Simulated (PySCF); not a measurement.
**Shieldings and the share of exact exchange**

Molecule: spirohexane (SMILES C1CC2(C1)CC2).

Geometry (Å), atoms numbered from 1 in this order:
```xyz
16

C     1.7743   -0.2878   -0.0219
C     0.6808   -0.4127    1.0622
C    -0.3183    0.1110    0.0345
C     0.8220    0.5980   -0.8555
C    -1.5269   -0.6286   -0.4430
C    -1.6706    0.7016    0.2462
H     1.9707   -1.2511   -0.5153
H     2.7371    0.1502    0.2797
H     0.8314    0.2948    1.8935
H     0.4932   -1.4138    1.4808
H     1.0236    1.6730   -0.7205
H     0.7446    0.3864   -1.9333
H    -1.7101   -0.6730   -1.5211
H    -1.8280   -1.5275    0.1037
H    -1.9516    1.5685   -0.3596
H    -2.0710    0.7150    1.2644
```

GIAO shieldings (ppm, equivalent atoms averaged) in PySCF 2.14 on the PBE0-D3(BJ)/def2-SVP geometry, basis pcSseg-1, gas phase, non-relativistic:

| functional | exact exchange (%) | σ(C3) | σ(C5/C6) |
| --- | --- | --- | --- |
| BLYP | 0 | 153.2 | 158.5 |
| BP86 | 0 | 158.2 | 163.5 |
| PBE | 0 | 158.6 | 163.5 |
| B3LYP | 20 | 159.1 | 163.9 |
| PBE0 | 25 | 165.3 | 169.6 |
| BHandHLYP | 50 | 166.7 | 170.6 |
| HF | 100 | 178.7 | 180.7 |

Problem. Fit each shielding as a line in the percentage of exact exchange.

Solution. σ(C3) = 156.7 + 0.22 x (rms 2.2 ppm); σ(C5/C6) = 162.0 + 0.19 x (rms 2.0 ppm). The functionals also differ in their semilocal parts, which the line can't hold; Hartree–Fock has no correlation at all.

Problem. What does the line predict for mPW1PW91 (25 %), and what does the run give?

Solution. σ(C3): 162.2 predicted, 164.6 computed; σ(C5/C6): 166.8 predicted, 168.8 computed ppm.

Time and hardware: 8 timed runs behind this (inputs of 16 atoms) took 6.8 to 23 s of wall time each (median 16 s), on one thread of Arm Neoverse V1. Of these: HF/pcSseg-1 NMR shielding, 6.8 s; B3LYP/pcSseg-1 NMR shielding, 13 s; BHandHLYP/pcSseg-1 NMR shielding, 13 s; PBE0/pcSseg-1 NMR shielding, 19 s; BP86/pcSseg-1 NMR shielding, 23 s; BLYP/pcSseg-1 NMR shielding, 23 s. This isn't a like-for-like benchmark. The hosts were shared with other jobs, which can slow a run.
